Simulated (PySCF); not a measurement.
Lactonitrile, C3H5NO.
SMILES: `C[C@H](O)C#N`

Torsions of this conformer, `[CH3:1][C@H:2]([OH:3])[C:4]#[N:5]`: H–O3–C2–C1 -64°.

The closed-shell ground state was solved at several levels (PySCF, density fitting, gas phase, non-relativistic). Geometry: PBE0-D3(BJ)/def2-TZVP, one conformer, isolated molecule.

| level | basis functions | total energy (Eh) | HOMO (eV) | LUMO (eV) | gap (eV) | dipole (D) |
| --- | --- | --- | --- | --- | --- | --- |
| wB97X-D/pcSseg-2 | 250 | -247.2916 | -10.95 | 1.64 | 12.59 | 3.38 |
| B97-2/pcSseg-2 | 250 | -247.2846 | -8.72 | -0.15 | 8.57 | 3.36 |
| KT3/pcSseg-2 | 250 | -251.0760 | -7.49 | -1.14 | 6.35 | 3.28 |

Task: Estimate the row for PBE0/pcSseg-2, a basis of 250 functions; the other rows only guide the guess.

Result: Total energy -247.0885 Eh, HOMO -9.02 eV, LUMO -0.15 eV, gap 8.87 eV, dipole 3.37 D.

Task: Over all these levels, which gives the widest orbital gap and which the narrowest?

Result: wB97X-D/pcSseg-2 (range-separated hybrid) has the widest, 12.59 eV, and KT3/pcSseg-2 (GGA) the narrowest, 6.35 eV. From the narrowest to the widest the HOMO moves by -3.46 eV and the LUMO by +2.78 eV.

Task: In the pcSseg-2 basis, how does the gap go with the fixed share of exact exchange?

Result: KT3 (0 %) 6.35 eV; B97-2 (21 %) 8.57 eV; PBE0 (25 %) 8.87 eV. Each rise in the share widens the gap here.

Task: How far do the dipole and the HOMO energy spread over the levels?

Result: The dipole runs from 3.28 to 3.38 D (mean 3.35 D) and the HOMO from -10.95 to -7.49 eV.

The pairwise dispersion term of wB97X-D wasn't added to the energies; at a given geometry it leaves orbitals and properties as they are.

Wall-clock times with 10 atoms in the input: B97-2/pcSseg-2 NMR shielding, 36 s; PBE0/pcSseg-2 NMR shielding, 45 s; wB97X-D/pcSseg-2 NMR shielding, 46 s; KT3/pcSseg-2 NMR shielding, 49 s. They ran on one thread of Arm Neoverse N1. This isn't a like-for-like benchmark. The hosts were shared, so the times are rough.
